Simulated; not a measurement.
Born–Oppenheimer molecular dynamics of BFH5N (8 atoms, charge 0, multiplicity 1). It starts at the highest image of a converged band. Of that band: Neighbouring images differ by up to 1.2 eV, so the band resolves the path poorly. A vibrational analysis at the climbing image gives one clearly imaginary mode, 1222i cm⁻¹: a first-order saddle point.

Computed with an electronic-structure code, RKS PBE-D4/def2-SVP.

```json
{
 "ensemble": "NVE (velocity Verlet)",
 "time step": "0.5 fs",
 "steps asked": "200",
 "starting velocities drawn for": "300 K",
 "seed": "10887"
}
```

First frame:

```xyz
8
Properties=species:S:1:pos:R:3
B 0.041 0.356 0.077
H -0.235 -0.331 1.304
F 1.234 -0.129 -0.381
H -0.977 0.154 -0.570
N 0.086 1.783 0.723
H 1.016 2.108 1.007
H -0.466 2.537 0.303
H -0.248 0.685 1.469
```

(1) How far do the bonds stretch over the last three quarters of this one trajectory? (Pairs bonded in most of those frames.)

Results:

(1) 
| bond | mean (Å) | spread (Å) | shortest | longest |
| --- | --- | --- | --- | --- |
| B1–H2 | 1.234 | 0.026 | 1.19 | 1.29 |
| B1–F3 | 1.384 | 0.036 | 1.33 | 1.46 |
| B1–H4 | 1.233 | 0.013 | 1.21 | 1.27 |
| N5–H6 | 1.040 | 0.031 | 0.98 | 1.10 |
| N5–H7 | 1.039 | 0.039 | 0.97 | 1.13 |
| N5–H8 | 1.035 | 0.019 | 0.99 | 1.08 |

Mean temperature of the second half: 920 K. The conserved energy stayed within 0.22 meV per atom of its start (net change 0.12 meV per atom), so the integration is sound. The kinetic energy rose, since the run started high on the potential surface and went downhill. A run of 0.1 ps of so small a system gives no equilibrium averages. The orbitals stay closed-shell, which can raise the energy where a bond breaks towards radicals; this wasn't checked here.

Time of the run: 4.4 min on 1 thread of Arm Neoverse V1 (shared host), peak memory 0.11 GiB.
